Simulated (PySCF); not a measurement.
Core binding energy against partial charge

Species: C₄HFN (charge -1).
Numbering: `[CH:1]#[C:2][C-:3]([F:4])[C:5]#[N:6]`

Geometry (PBE0-D3(BJ)/def2-SVP, Å), atoms numbered from 1 in this order:
```xyz
7
C4HFN angstrom
C      1.9842    0.0126    0.3833
C      0.7607   -0.1736    0.1383
C     -0.5836   -0.3727    0.0282
F     -1.0895   -1.6650    0.0227
C     -1.5499    0.6308   -0.1021
N     -2.3672    1.4657   -0.2180
H      2.8462    0.1088   -0.2783
```

Binding energies: PySCF 2.14.0, delta-SCF UKS SCAN, pcX-2 on the ionised atom, pcseg-1 elsewhere, spin-free X2C. Charges: PBE0/pcSseg-1 ground-state density, for the ionised atom.

```json
{"atom": "C1", "environment": "carbon bonded to C and H", "C 1s (eV)": "284.69", "Mulliken (e)": "-0.289", "IAO (e)": "-0.458", "Hirshfeld (e)": "-0.311", "ESP (e)": "-0.808"}
{"atom": "C2", "environment": "carbon bonded to 2 C", "C 1s (eV)": "285.54", "Mulliken (e)": "-0.142", "IAO (e)": "-0.064", "Hirshfeld (e)": "-0.118", "ESP (e)": "+0.274"}
{"atom": "C5", "environment": "carbon bonded to C and N", "C 1s (eV)": "286.71", "Mulliken (e)": "+0.020", "IAO (e)": "+0.110", "Hirshfeld (e)": "-0.006", "ESP (e)": "+0.473"}
{"atom": "C3", "environment": "carbon bonded to 2 C and F", "C 1s (eV)": "287.49", "Mulliken (e)": "+0.061", "IAO (e)": "+0.009", "Hirshfeld (e)": "-0.052", "ESP (e)": "-0.408"}
```

**Question.** How well does each charge scheme correlate with the binding energies over these sites?

**Answer.** Mulliken: r = 0.98, slope 7.6 eV per e; Hirshfeld: r = 0.87, slope 8.0 eV per e; IAO: r = 0.83, slope 4.1 eV per e; ESP: r = 0.32, slope 0.7 eV per e. Mulliken charges have the highest r, on only 4 points.

**Question.** The point-charge model writes a binding energy as kq + V + constant, with V the potential of the other atoms' charges at the site. What does it give with the ESP charges?

**Answer.** V = Σ 14.40 eV Å × q/r over all other atoms: +3.59 eV at C1, -12.51 eV at C2, -13.77 eV at C5, -0.72 eV at C3. Fitting binding energy − V to q gives k = 15.1 eV per e and leaves an rms residual of 0.45 eV, against 1.02 eV for the fit on q alone. The model has no term for differences in relaxation between sites.

The unrestricted hole states depart most from a pure doublet (⟨S²⟩ = 0.75; over 0.85 named) for C 1s of C5 (0.86), which makes this value less certain. The species carries charge -1, so core ionisation leaves a neutral species. The basis sets have no added diffuse functions. Isolated species at its PBE0-D3(BJ)/def2-SVP geometry, gas phase. The geometry's basis has no diffuse functions, a weakness for an anion.

Timing: of two timed runs behind this (inputs of 7 atoms), the shorter needed 5.8 s of wall time and the longer 28 s, on one thread (processor not recorded). Among them: PBE0/pcSseg-1 NMR shielding, 5.8 s.
